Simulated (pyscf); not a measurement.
Elementary routes open to H₂B–NH₂ + SiH₄ in the gas phase (singlet surface):
A. H₂N–BH–SiH₃ + H₂ (B–H, H–Si broken; B–Si, H–H formed)
B. H₂B–NH–SiH₃ + H₂ (H–N, H–Si broken; N–Si, H–H formed)

Single points on ωB97X-D3(BJ)/def2-SVP structures (PySCF, gas phase).

**Question.** Rank the routes by free-energy barrier at 298 K, lowest first, for ωB97M-D3(BJ)/def2-TZVP energies (ideal gas, 1 atm, RRHO with modes under 100 cm⁻¹ raised to 100, one conformer, R ln 2 for chiral ones without a mode under 150 cm⁻¹).

**Answer.** A (47.5 kcal/mol), B (64.0 kcal/mol)

Route A is the fastest of these, ahead of the next by 16.5 kcal/mol. The most stable products are those of B (ΔG = -5.2 kcal/mol), whose barrier is 16.5 kcal/mol higher: the kinetic and the thermodynamic product differ. At 1200 K A is still the fastest. Under all of these lies the exit to BH₃ + H₂N–SiH₃. Only these routes are compared; each barrier is that of the saddle found, and lower ones may exist.
